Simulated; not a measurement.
**Redistribution: C3H3F3 + C2HF3 → C3H4F2 + C2F4**

Species: C3H3F3 `F/C=C/C(F)F`, singlet; C2HF3 (trifluoroethylene) `FC=C(F)F`, singlet; C3H4F2 `C=CC(F)F`, singlet; C2F4 (tetrafluoroethylene) `FC(F)=C(F)F`, singlet. The partners trade F for H; both sit on C, so the bond types are kept.

Shapes, held fixed at every level: PBE0-D4/def2-TZVP. Flexible molecules stand in one conformer, not always the lowest. Programs: an electronic-structure code. The zero-point and thermal change to 298 K, harmonic and unscaled (PBE0-D4/def2-TZVP), is -0.9 kJ/mol.

```csv
level,kind,ΔH(298 K) (kJ/mol),less CCSD(T)/CBS estimate,core time (sum over the molecules)
HF/def2-SVP,Hartree–Fock,+13.0,+0.1,–
PBE-D4/def2-TZVPP,GGA,+12.9,0.0,18 s
B3LYP-D4/def2-TZVPP,global hybrid,+14.0,+1.1,26 s
PBE0-D4/def2-TZVPP,global hybrid,+11.9,-1.0,19 s
CCSD(T)/def2-SVP,coupled cluster or CI,+7.3,-5.6,41 s
CCSD(T)/def2-TZVPP,coupled cluster or CI,+12.0,-0.9,14 min
CCSD/def2-TZVPP,coupled cluster or CI,+12.2,-0.7,–
CCSD(T)/CBS estimate,coupled cluster or CI,+12.9,0.0,17 min
```

The highest level, CCSD(T)/CBS estimate, gives ΔH(298 K) = +12.9 kJ/mol; the levels span +7.3 to +14.0. The column of differences is taken from that level and isn't an error. No measured value is set beside it here. The CBS estimate extrapolates MP2 from def2-TZVPP and def2-QZVPP and adds CCSD(T) − MP2 in the triple-zeta set, cores frozen. Core time is wall time times threads, on shared x86 and Arm servers, and rough.

Time and hardware: 24 of the runs behind this (inputs of 6 to 9 atoms) took 1.2 s to 2 min of wall time each (median 3.2 s), on 2 to 4 threads of Arm Neoverse V2 (where recorded). Of these: PBE-D4/def2-TZVPP single point (4 runs), 1.2 to 2.4 s each; PBE0-D4/def2-TZVP vibrational analysis (4 runs), 42 s to 1.7 min each. The times give a sense of scale, and aren't a controlled comparison. Some hosts were shared, so the times are rough. The program was a development build.
